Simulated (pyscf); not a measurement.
This saddle point was located with ωB97X-D3(BJ)/def2-SVP in PySCF.

```
Ta
O 1 1.7973
H 2 1.1840 1 77.31
H 3 1.1753 2 137.43 1 0.00
Cl 1 2.2907 2 112.46 3 -74.48
Cl 1 2.2913 2 112.58 3 74.38
Cl 1 2.3143 2 108.72 3 179.93
```
Charge 0, spin multiplicity 1.

Surface: singlet, charge 0. Lowest wavenumbers (cm⁻¹): 1531i, 84, 97, 128, 179.

### Question
What reaction is this the transition state of?

### Answer
`[O]=[Ta]([Cl])([Cl])[Cl]` + `[H][H]` ⇌ `[OH][TaH]([Cl])([Cl])[Cl]`, an addition across a multiple bond or ene-type step read from left to right: H–H broken and H–O, H–Ta formed. At ωB97M-D3(BJ)/def2-TZVP it lies +141.2 kJ/mol from the left side and +103.4 kJ/mol from the right (each side as separated species at their lowest minima found). At the saddle there is also a short H–Ta contact that neither side keeps. One saddle was located; it need not be the lowest between these sides. Elements past Kr carry the def2 core potentials, without spin-orbit coupling.
